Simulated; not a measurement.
Input (RPA@PBE/cc-pVQZ):

Input:
```yaml
crystal:
  periodic: [false, false, false]
  atoms:
    - {symbol: C, position_ang: [-0.55287434, 0.11927273, -0.19018522]}
    - {symbol: O, position_ang: [0.68316887, -0.14339306, 0.12043022]}
    - {symbol: H, position_ang: [-1.25806185, -0.68732560, 0.05739851]}
    - {symbol: H, position_ang: [-0.89004310, 1.11883370, 0.12027106]}
basis:
  gaussian:
    orbitals: cc-pVQZ
hamiltonian:
  xc: pbe
magnetization: {spin_polarized: true, initial_magnetization: 2}
correlation: {method: rpa, electrons: outside_noble_gas}
```

Output:

```
WARN dft: RAYON_NUM_THREADS=1 ignored (pool sized by the plan → 1); use --threads N
Functional definition: PBE
integrals: 0.21 GiB planned
1011 factors; integrals over basis functions are off by at most 6.3e-4 eV
mean field: 0.64 GiB planned
mean field evaluation 1: about -3107.2314 eV, gradient 2.8e1 eV
mean field evaluation 2: about -3107.2306 eV, gradient 2.8e1 eV
mean field evaluation 4: about -3110.3751 eV, gradient 9.7e0 eV
mean field evaluation 8: about -3110.7156 eV, gradient 8.7e-2 eV
mean field evaluation 16: about -3110.7157 eV, gradient 1.7e-5 eV
mean field -3110.71566264 eV, -114.3166920832 hartree, gradient 1.2e-6 eV, S^2 2.003971; 0 other end points of the search recorded, 0 dependent functions left out
2 core orbitals not correlated
reference -3096.86907981 eV, -113.8078395499 hartree; 7, 5 occupied and 161, 163 virtual orbitals, 1011 factors
Total energy: -3114.60301848 eV, -114.4595497755 hartree
```
